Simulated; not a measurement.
System: cubic ReO3. Method: PBE+SOC (plane waves, PAW).

Numerical settings: plane-wave cutoff 520 eV, 14×14×14 k mesh, Fermi–Dirac smearing 0.05 eV, PAW data made under PBE.

Pressure at four volumes; x = ln(V/13.449 Å³). One pressure is withheld.

| V (Å³/atom) | x | P (GPa) |
|---|---|---|
| 12.642 | -0.0619 | ? |
| 12.911 | -0.0408 | 10.78 |
| 13.449 | 0.0000 | -0.01 |
| 14.256 | 0.0583 | -12.23 |

Task: Pass a parabola P(x) through the three rows shown, estimate the bulk modulus and its pressure derivative near zero pressure, and predict the withheld pressure.

Result: Slopes between the rows: (-0.01 − (10.78))/(0.0000 − (-0.0408)) = -264.46 and (-12.23 − (-0.01))/(0.0583 − (0.0000)) = -209.61 GPa. Their difference over the span 0.0991 is c = 54.85/0.0991 = 553.5 GPa, so P(x) = 10.78 + (-264.46)(x − (-0.0408)) + 553.5 (x − (-0.0408))(x − (0.0000)). At the middle row B = −dP/dx = −[-264.46 + 553.5 × 0.0408] = 241.9 GPa, and B′ = dB/dP = 2c/B = 4.6. At x = -0.0619 the parabola gives 17.08 GPa; the run gives 17.16 GPa. The Birch–Murnaghan fit to the energies at all volumes has B0 = 240 GPa and B′ = 4.6.
